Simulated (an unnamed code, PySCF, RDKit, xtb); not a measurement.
# CH3Li: from the formula to a structure

Task: start from the formula CH3Li, draw up candidate structures, narrow them down in stages, and characterise the one that lies lowest at 298.15 K.

The funnel: GFN2-xTB relaxations, single points with a density functional, relaxations at r2SCAN-D4/def2-SVP, harmonic vibrations, and a last energy at a higher level. All values are calculated.

### Step 1. Candidates

A program enumerates the bonding patterns with one Lewis structure each (two rings at most, one unusual centre or charged pair), with their diastereomers. O–O, O–halogen and N–halogen bonds and N–N–N chains are not drawn. That gives 1 candidate.

```tsv
label	SMILES	spin
c959	[Li][CH3]	singlet
```

Candidates are built by distance geometry, with a force field where one applies, in up to four conformers (letters a to d). 10 starts with atoms placed at random are added, to find patterns that the rules miss.

### Step 2. Search with GFN2-xTB

All 11 starts are relaxed the same way. One of them, c758 (atoms placed at random), in full:

start.xyz reads:

```xyz
5
c758
C     -0.230600     1.602790    -0.759710
Li     0.482150    -0.058420     1.263540
H     -0.630250     0.557390    -1.003290
H      1.390540    -0.196110    -0.151890
H      0.291150     1.800430     0.846860
```

The run is started by

```console
$ xtb start.xyz --gfn 2 --opt
```

What it wrote, cut to the lines that bear on the results:

```text
* xtb version 6.7.1
[...]
          :  # basis functions                  11          :
[...]
          :  # electrons                         8          :
[...]
          :  Hamiltonian                  GFN2-xTB          :
[...]
          :  net charge                          0          :
          :  unpaired electrons                  0          :
[...]
   *** convergence criteria satisfied after 18 iterations ***
[...]
   *** GEOMETRY OPTIMIZATION CONVERGED AFTER 27 ITERATIONS ***
[...]
   *** convergence criteria satisfied after 3 iterations ***
[...]
         ::                     SUMMARY                     ::
         :::::::::::::::::::::::::::::::::::::::::::::::::::::
         :: total energy              -3.879689132308 Eh    ::
         :: gradient norm              0.000255704017 Eh/a0 ::
         :: HOMO-LUMO gap              3.210692204888 eV    ::
         ::.................................................::
         :: SCC energy                -3.936214477901 Eh    ::
         :: -> isotropic ES            0.027933908109 Eh    ::
         :: -> anisotropic ES          0.005559959898 Eh    ::
         :: -> anisotropic XC         -0.000772647272 Eh    ::
         :: -> dispersion             -0.000979447673 Eh    ::
         :: repulsion energy           0.056525345592 Eh    ::
         :: add. restraining           0.000000000000 Eh    ::
         :: total charge               0.000000000000 e     ::
         :::::::::::::::::::::::::::::::::::::::::::::::::::::
[...]
         4        2.0000           -0.2988067              -8.1309 (HOMO)
         5                         -0.1808160              -4.9203 (LUMO)
[...]
     #   Z          covCN         q      C6AA      α(0)
     1   6          3.537    -0.330    28.926     7.889
     2   3          0.772     0.361    45.929    21.664
     3   1          0.926    -0.011     3.247     2.818
     4   1          0.926    -0.011     3.249     2.819
     5   1          0.926    -0.010     3.245     2.817
[...]
     #   Z sym  total        # sym  WBO       # sym  WBO       # sym  WBO
 ---------------------------------------------------------------------------
     1   6      3.729 --     5      0.947     3      0.947     4      0.947
                             2      0.887
     2   3      1.044 --     1      0.887
     3   1      1.000 --     1      0.947
     4   1      1.000 --     1      0.947
     5   1      1.000 --     1      0.947
 ---------------------------------------------------------------------------
[...]
molecular dipole:
                 x           y           z       tot (Debye)
 q only:       -0.181      -0.765       1.078
   full:       -0.233      -0.995       1.399       4.404
molecular quadrupole (traceless):
[...]
          | TOTAL ENERGY               -3.879689132308 Eh   |
          | GRADIENT NORM               0.000255704017 Eh/α |
          | HOMO-LUMO GAP               3.210692204888 eV   |
           -------------------------------------------------
[...]
```

Hardware: 1 thread of Arm Neoverse V2, shared host.

### Step 3. What the search left

11 of the 11 relaxations converged; 10 ended on a minimum already found. 1 distinct structure remains:

```tsv
label	start	SMILES after	spin	energy (kcal/mol)
c569	random and drawn	[Li][CH3]	singlet	0.0
```

### Step 4. Single points on the low minima

A choice of the minima (the low ones first, few conformers of a pattern, up to a cap) and the lowest that fell apart get a single point at r2SCAN-D4/def2-SVP on the tight-binding geometry, and one at HF/STO-3G for comparison. The lowest singlets are also tried as triplets at the same geometry (label ending in t). The first, c569:

input.yaml reads:

```yaml
crystal:
  periodic: [false, false, false]
  atoms:
    - {symbol: C, position_ang: [0.400950, 0.860447, 0.587928]}
    - {symbol: Li, position_ang: [0.863924, -0.999529, 0.593102]}
    - {symbol: H, position_ang: [-0.163975, 1.165848, -0.298538]}
    - {symbol: H, position_ang: [1.270376, 1.524890, 0.618101]}
    - {symbol: H, position_ang: [-0.218005, 1.157494, 1.440128]}
basis:
  gaussian: {orbitals: def2-SVP}
scf: {lower_state_search: off}
total_charge: 0
hamiltonian: {xc: {name: r2SCAN}, dispersion: d4}
```

The run is started by

```console
$ dft run input.yaml --threads 1 --pin off --max-ram 2610MiB --events-out events.jsonl --progress --plain --runs-dir runs
```

What it wrote, cut to the lines that bear on the results:

```text
Warning: RAYON_NUM_THREADS=1 ignored (pool sized by the plan → 1); use --threads N
Functional definition: r2SCAN
  name "r2SCAN"
[...]
468 factors; their error is unknown
[...]
mean field -1287.66750393 eV, -47.3209079569 hartree, gradient 6.2e-6 eV, S^2 0.000000; 0 other end points of the search recorded, 0 dependent functions left out
reference -1287.66751425 eV, -47.3209083363 hartree; 6, 6 occupied and 32, 32 virtual orbitals, 468 factors
Total energy: -1287.67615389 eV, -47.3212258371 hartree
Checks for a lower state left out: stability, starts, cluster_reference, orbital_swaps, neighbouring_geometries, increment
```

Run time: 0.78 s. Hardware: 1 thread of Arm Neoverse V2, shared host.

Relative energies in kcal/mol, each column from its lowest structure that stays in one piece:

```tsv
label	SMILES	spin	GFN2-xTB	HF/STO-3G	r2SCAN-D4/def2-SVP
c569	[Li][CH3]	singlet	0.0	0.0	0.0
c569t	[Li][CH3]	triplet	–	–	64.7
```

### Step 5. Relaxing the best candidates

2 candidates are relaxed at r2SCAN-D4/def2-SVP (chosen among the lowest in one piece, with other spins of them); 1 did not finish. The first, c569:

calc.py reads:

```python
# [Li][CH3]
from pyscf import gto, dft
from pyscf.geomopt.geometric_solver import kernel as optimise

system = gto.M(
    atom='''
C    0.400950   0.860447   0.587928
Li   0.863924  -0.999529   0.593102
H   -0.163975   1.165848  -0.298538
H    1.270376   1.524890   0.618101
H   -0.218005   1.157494   1.440128
''',
    spin=0,
    verbose=3,
    basis='def2-svp',
    max_memory=1860,
)

calc0 = dft.RKS(system)
calc0.xc = 'r2scan'
calc0 = calc0.density_fit(auxbasis='def2-universal-jkfit')
calc0.disp = 'd4'
calc0.max_cycle = 100
calc0.conv_tol = 1e-10
calc0.grids.level = 4
converged, mol_eq = optimise(calc0, maxsteps=100, convergence_set='GAU_TIGHT')
print('converged:', converged)
print(mol_eq.tostring())

calc0.reset(mol_eq)
system = mol_eq
calc0.kernel()
if not calc0.converged:
    calc0 = calc0.newton().run(calc0.mo_coeff, calc0.mo_occ)
e_final = calc0.e_tot
print('Final energy', e_final)
```

The run is started by

```console
$ OMP_NUM_THREADS=1 python calc.py
```

What it wrote:

```text
#|     Arguments passed to driver run_optimizer():      |#
convergence_set           GAU_TIGHT
maxiter                   100
----------------------------------------------------------
Custom engine selected.
Bonds will be generated from interatomic distances less than 1.20 times sum of covalent radii
15 internal coordinates being used (instead of 15 Cartesians)
Internal coordinate system (atoms numbered from 1):
Distance 1-2
Distance 1-3
Distance 1-4
Distance 1-5
Angle 2-1-3
Angle 2-1-4
Angle 2-1-5
Angle 3-1-4
Angle 3-1-5
Angle 4-1-5
Translation-X 1-5
Translation-Y 1-5
Translation-Z 1-5
Rotation-A 1-5
Rotation-B 1-5
Rotation-C 1-5
> ===== Optimization Info: ====
> Job type: Energy minimization
> Maximum number of optimization cycles: 100
> Initial / maximum trust radius (Angstrom): 0.100 / 0.300
> Convergence Criteria:
> Will converge when all 5 criteria are reached:
>  |Delta-E| < 1.00e-06
>  RMS-Grad  < 1.00e-05
>  Max-Grad  < 1.50e-05
>  RMS-Disp  < 4.00e-05
>  Max-Disp  < 6.00e-05
> === End Optimization Info ===

Geometry optimization cycle 1
Cartesian coordinates (Angstrom)
 Atom        New coordinates             dX        dY        dZ
   C   0.400950   0.860447   0.587928   -0.000000 -0.000000  0.000000
  Li   0.863924  -0.999529   0.593102    0.000000  0.000000  0.000000
   H  -0.163975   1.165848  -0.298538    0.000000  0.000000  0.000000
   H   1.270376   1.524890   0.618101   -0.000000  0.000000  0.000000
   H  -0.218005   1.157494   1.440128    0.000000  0.000000  0.000000

WARN: Mole.unit (angstrom) is changed to Bohr

converged SCF energy = -47.3212581413102
--------------- DFRKS_Scanner gradients ---------------
         x                y                z
0 C    -0.0011145679     0.0040218373     0.0001359867
1 Li    -0.0026394459     0.0106309047    -0.0000301973
2 H     0.0051086557    -0.0039058226     0.0075010860
3 H    -0.0070109915    -0.0069411350    -0.0002529445
4 H     0.0056722345    -0.0038881005    -0.0073540910
----------------------------------------------
cycle 1: E = -47.3212581413  dE = -47.3213  norm(grad) = 0.0208281
Step    0 : Gradient = 9.315e-03/1.095e-02 (rms/max) Energy = -47.3212581413
Hessian Eigenvalues: 5.00000e-02 5.00000e-02 5.00000e-02 ... 3.42788e-01 3.42821e-01 3.43155e-01

Geometry optimization cycle 2
Cartesian coordinates (Angstrom)
 Atom        New coordinates             dX        dY        dZ
   C   0.400107   0.864294   0.587872   -0.000843  0.003847 -0.000056
  Li   0.876145  -1.048773   0.593212    0.012221 -0.049244  0.000110
   H  -0.172933   1.181148  -0.308113   -0.008958  0.015300 -0.009575
   H   1.276794   1.544053   0.618355    0.006418  0.019163  0.000254
   H  -0.227684   1.172785   1.449403   -0.009679  0.015291  0.009275
converged SCF energy = -47.3223689230097
--------------- DFRKS_Scanner gradients ---------------
         x                y                z
0 C    -0.0000304857     0.0000736218     0.0000101804
1 Li    -0.0004456851     0.0017785778    -0.0000063405
2 H     0.0001316193    -0.0006271492    -0.0000509543
3 H     0.0002137890    -0.0006110111    -0.0000007320
4 H     0.0001270061    -0.0006283578     0.0000464044
----------------------------------------------
cycle 2: E = -47.322368923  dE = -0.00111078  norm(grad) = 0.00214799
Step    1 : Displace = 2.762e-02/5.162e-02 (rms/max) Trust = 1.000e-01 (=) Grad = 9.606e-04/1.834e-03 (rms/max) E (change) = -47.3223689230 (-1.111e-03) Quality = 1.091
Hessian Eigenvalues: 4.99987e-02 5.00000e-02 5.00000e-02 ... 3.42804e-01 3.43034e-01 3.55575e-01

Geometry optimization cycle 3
Cartesian coordinates (Angstrom)
 Atom        New coordinates             dX        dY        dZ
   C   0.400241   0.864140   0.587872    0.000134 -0.000155 -0.000001
  Li   0.879098  -1.059531   0.593241    0.002953 -0.010757  0.000029
   H  -0.173305   1.185197  -0.306953   -0.000372  0.004049  0.001160
   H   1.274555   1.547807   0.618345   -0.002240  0.003755 -0.000010
   H  -0.227945   1.176799   1.448311   -0.000261  0.004014 -0.001092
converged SCF energy = -47.3223981512956
--------------- DFRKS_Scanner gradients ---------------
         x                y                z
0 C    -0.0000828824     0.0003166496     0.0000018607
1 Li    -0.0000390284     0.0001334251    -0.0000015000
2 H     0.0000032980    -0.0001639050    -0.0000690704
3 H     0.0001159366    -0.0001402878     0.0000021114
4 H    -0.0000016286    -0.0001614029     0.0000652336
----------------------------------------------
cycle 3: E = -47.3223981513  dE = -2.92283e-05  norm(grad) = 0.00047069
Step    2 : Displace = 5.977e-03/1.132e-02 (rms/max) Trust = 1.414e-01 (+) Grad = 2.105e-04/3.273e-04 (rms/max) E (change) = -47.3223981513 (-2.923e-05) Quality = 1.085
Hessian Eigenvalues: 4.99617e-02 5.00000e-02 5.00000e-02 ... 3.42804e-01 3.43034e-01 3.56155e-01

[... 8 lines left out ...]
converged SCF energy = -47.3223990307101
[... 20 lines left out ...]
converged SCF energy = -47.3223992194137
[... 20 lines left out ...]
converged SCF energy = -47.3223993131174
[... 20 lines left out ...]
converged SCF energy = -47.3223993313442
[... 20 lines left out ...]
converged SCF energy = -47.3223993589362
[... 20 lines left out ...]
converged SCF energy = -47.32239935692
[... 21 lines left out ...]
converged SCF energy = -47.3223993593767
[... 20 lines left out ...]
converged SCF energy = -47.3223993814556
[... 20 lines left out ...]
converged SCF energy = -47.3223993974272
[... 20 lines left out ...]
converged SCF energy = -47.3223994084159
[... 20 lines left out ...]
converged SCF energy = -47.3223994148394
[... 20 lines left out ...]
converged SCF energy = -47.3223994168566
[... 20 lines left out ...]
converged SCF energy = -47.32239941621
[... 20 lines left out ...]
converged SCF energy = -47.322399415478
[... 20 lines left out ...]
converged SCF energy = -47.3223994149848
[... 20 lines left out ...]
converged SCF energy = -47.3223994146435
[... 20 lines left out ...]
converged SCF energy = -47.3223994142442
[... 20 lines left out ...]
converged SCF energy = -47.3223994138225
[... 20 lines left out ...]
converged SCF energy = -47.3223994133582
[... 20 lines left out ...]
converged SCF energy = -47.3223994128722
[... 20 lines left out ...]
converged SCF energy = -47.3223994123452
[... 20 lines left out ...]
converged SCF energy = -47.3223994117949
[... 20 lines left out ...]
converged SCF energy = -47.322399411206
[... 20 lines left out ...]
converged SCF energy = -47.3223994105924
[... 20 lines left out ...]
converged SCF energy = -47.3223994099421
[... 20 lines left out ...]
converged SCF energy = -47.3223994092661
[... 21 lines left out ...]
converged SCF energy = -47.3223994085564
[... 21 lines left out ...]
converged SCF energy = -47.32239940782
[... 21 lines left out ...]
converged SCF energy = -47.3223994070529
[... 21 lines left out ...]
converged SCF energy = -47.3223994062587
[... 21 lines left out ...]
converged SCF energy = -47.3223994054375
[... 11 lines left out ...]
Hessian Eigenvalues: 2.48842e-03 4.55153e-02 5.00000e-02 ... 3.42817e-01 3.43020e-01 4.58606e-01

Geometry optimization cycle 35
Cartesian coordinates (Angstrom)
 Atom        New coordinates             dX        dY        dZ
   C   0.402099   0.872175   0.588653   -0.000002  0.000004  0.000001
  Li   0.894381  -1.048485   0.592686    0.000005 -0.000005 -0.000001
   H  -0.174240   1.192049  -0.304948   -0.000001 -0.000003 -0.000001
   H   1.270130   1.563976   0.619384   -0.000000  0.000002  0.000000
   H  -0.228128   1.181765   1.448876   -0.000002  0.000002  0.000001
converged SCF energy = -47.3223994045901
--------------- DFRKS_Scanner gradients ---------------
         x                y                z
0 C     0.0000106053    -0.0000260374    -0.0000030071
1 Li    -0.0000125388     0.0000079402     0.0000016273
2 H    -0.0000000366     0.0000006096     0.0000009594
3 H    -0.0000011601    -0.0000023286    -0.0000001203
4 H    -0.0000001809    -0.0000013775    -0.0000005544
----------------------------------------------
cycle 35: E = -47.3223994046  dE = 8.47386e-10  norm(grad) = 3.21355e-05
Step   34 : Displace = 4.018e-06/6.511e-06 (rms/max) Trust = 4.000e-06 (=) Grad = 1.289e-05/2.402e-05 (rms/max) E (change) = -47.3223994046 (+8.474e-10) Quality = -1.940
Not rejecting step - trust below tmin = 4.000e-06
Hessian Eigenvalues: 2.48952e-03 4.74955e-02 5.00000e-02 ... 3.42821e-01 3.43022e-01 4.64311e-01

Geometry optimization cycle 36
Cartesian coordinates (Angstrom)
 Atom        New coordinates             dX        dY        dZ
   C   0.402097   0.872179   0.588654   -0.000002  0.000004  0.000001
  Li   0.894387  -1.048490   0.592685    0.000006 -0.000005 -0.000001
   H  -0.174241   1.192046  -0.304950   -0.000001 -0.000003 -0.000001
   H   1.270130   1.563978   0.619384   -0.000000  0.000002  0.000000
   H  -0.228130   1.181767   1.448877   -0.000003  0.000001  0.000001
converged SCF energy = -47.3223994037187
--------------- DFRKS_Scanner gradients ---------------
         x                y                z
0 C     0.0000102094    -0.0000245177    -0.0000028974
1 Li    -0.0000122340     0.0000067923     0.0000015804
2 H    -0.0000001505     0.0000004218     0.0000006638
3 H    -0.0000008412    -0.0000024015    -0.0000001128
4 H    -0.0000002959    -0.0000014915    -0.0000003294
----------------------------------------------
cycle 36: E = -47.3223994037  dE = 8.7141e-10  norm(grad) = 3.03578e-05
Step   35 : Displace = 4.044e-06/6.328e-06 (rms/max) Trust = 4.000e-06 (=) Grad = 1.200e-05/2.245e-05 (rms/max) E (change) = -47.3223994037 (+8.714e-10) Quality = -2.205
Not rejecting step - trust below tmin = 4.000e-06
Hessian Eigenvalues: 2.48765e-03 4.44269e-02 5.00000e-02 ... 3.42824e-01 3.43022e-01 4.70356e-01

Geometry optimization cycle 37
Cartesian coordinates (Angstrom)
 Atom        New coordinates             dX        dY        dZ
   C   0.402095   0.872184   0.588655   -0.000002  0.000004  0.000001
  Li   0.894393  -1.048495   0.592684    0.000006 -0.000005 -0.000001
   H  -0.174242   1.192042  -0.304951   -0.000001 -0.000003 -0.000001
   H   1.270130   1.563980   0.619384   -0.000001  0.000002 -0.000000
   H  -0.228133   1.181768   1.448878   -0.000003  0.000001  0.000001
converged SCF energy = -47.3223994028237
--------------- DFRKS_Scanner gradients ---------------
         x                y                z
0 C     0.0000095728    -0.0000222078    -0.0000028220
1 Li    -0.0000118520     0.0000053481     0.0000015330
2 H     0.0000000232     0.0000001031     0.0000008285
3 H    -0.0000009284    -0.0000027395    -0.0000001224
4 H    -0.0000001283    -0.0000017047    -0.0000005129
----------------------------------------------
cycle 37: E = -47.3223994028  dE = 8.95007e-10  norm(grad) = 2.78653e-05
Step   36 : Displace = 4.029e-06/6.344e-06 (rms/max) Trust = 4.000e-06 (=) Grad = 1.073e-05/2.005e-05 (rms/max) E (change) = -47.3223994028 (+8.950e-10) Quality = -2.413
Not rejecting step - trust below tmin = 4.000e-06
Hessian Eigenvalues: 2.48892e-03 4.65185e-02 5.00000e-02 ... 3.42831e-01 3.43025e-01 4.76195e-01

Geometry optimization cycle 38
Cartesian coordinates (Angstrom)
 Atom        New coordinates             dX        dY        dZ
   C   0.402094   0.872188   0.588657   -0.000002  0.000004  0.000001
  Li   0.894399  -1.048499   0.592683    0.000007 -0.000004 -0.000001
   H  -0.174244   1.192039  -0.304952   -0.000001 -0.000004 -0.000001
   H   1.270129   1.563982   0.619383   -0.000000  0.000002 -0.000000
   H  -0.228136   1.181769   1.448880   -0.000003  0.000001  0.000001
converged SCF energy = -47.3223994019048
--------------- DFRKS_Scanner gradients ---------------
         x                y                z
0 C     0.0000091730    -0.0000206641    -0.0000026992
1 Li    -0.0000115511     0.0000042206     0.0000014808
2 H    -0.0000000906    -0.0000001019     0.0000005237
3 H    -0.0000006038    -0.0000028306    -0.0000001151
4 H    -0.0000002412    -0.0000018282    -0.0000002864
----------------------------------------------
cycle 38: E = -47.3223994019  dE = 9.18945e-10  norm(grad) = 2.6154e-05
Step   37 : Displace = 4.092e-06/6.180e-06 (rms/max) Trust = 4.000e-06 (=) Grad = 9.839e-06/1.845e-05 (rms/max) E (change) = -47.3223994019 (+9.189e-10) Quality = -2.758
Not rejecting step - trust below tmin = 4.000e-06
Hessian Eigenvalues: 2.48631e-03 4.28895e-02 5.00000e-02 ... 3.42838e-01 3.43026e-01 4.82286e-01

Geometry optimization cycle 39
Cartesian coordinates (Angstrom)
 Atom        New coordinates             dX        dY        dZ
   C   0.402092   0.872193   0.588658   -0.000002  0.000004  0.000002
  Li   0.894406  -1.048503   0.592681    0.000007 -0.000004 -0.000001
   H  -0.174245   1.192035  -0.304954   -0.000001 -0.000004 -0.000001
   H   1.270128   1.563985   0.619383   -0.000001  0.000002 -0.000000
   H  -0.228139   1.181771   1.448881   -0.000003  0.000001  0.000001
converged SCF energy = -47.3223994008858
--------------- DFRKS_Scanner gradients ---------------
         x                y                z
0 C     0.0000082507    -0.0000172288    -0.0000026083
1 Li    -0.0000110447     0.0000022954     0.0000014284
2 H     0.0000004120    -0.0000005627     0.0000012157
3 H    -0.0000012255    -0.0000035406    -0.0000001430
4 H     0.0000002938    -0.0000021737    -0.0000009892
----------------------------------------------
cycle 39: E = -47.3223994009  dE = 1.01898e-09  norm(grad) = 2.28651e-05
Step   38 : Displace = 4.064e-06/6.176e-06 (rms/max) Trust = 4.000e-06 (=) Grad = 8.043e-06/1.491e-05 (rms/max) E (change) = -47.3223994009 (+1.019e-09) Quality = -3.315
Hessian Eigenvalues: 2.48631e-03 4.28895e-02 5.00000e-02 ... 3.42838e-01 3.43026e-01 4.82286e-01
Converged! =D

converged: True
C           0.40209164        0.87219266        0.58865819
Li          0.89440645       -1.04850340        0.59268120
H          -0.17424519        1.19203488       -0.30495355
H           1.27012838        1.56398467        0.61938346
H          -0.22813865        1.18177076        1.44888072
converged SCF energy = -47.3223994009678
Final energy -47.322399400967804
```

Energy change by step (eV): 0.0000, -0.0302, -0.0310, -0.0310, -0.0311, -0.0311, -0.0311, -0.0311, -0.0311, -0.0311, -0.0311, -0.0311, -0.0311, -0.0311, -0.0311, -0.0311, -0.0311, -0.0311, -0.0311, -0.0311, -0.0311, -0.0311, -0.0311, -0.0311, -0.0311, -0.0311, -0.0311, -0.0311, -0.0311, -0.0311.

After the run. Bond lengths: C1–Li2 1.983 Å, C1–H3 1.110 Å, C1–H4 1.110 Å, C1–H5 1.110 Å. Angles: Li2–C1–H3 114.2°, Li2–C1–H4 114.2°, Li2–C1–H5 114.2°, H3–C1–H4 104.4°, H3–C1–H5 104.4°, H4–C1–H5 104.4°.

### Step 6. After refinement

```tsv
label	spin	r2SCAN-D4/def2-SVP (kcal/mol)	r2SCAN-D4/def2-SVP, relaxed (kcal/mol)
c569	singlet	0.0	0.0
```

(Continued in part 2 of 2.)
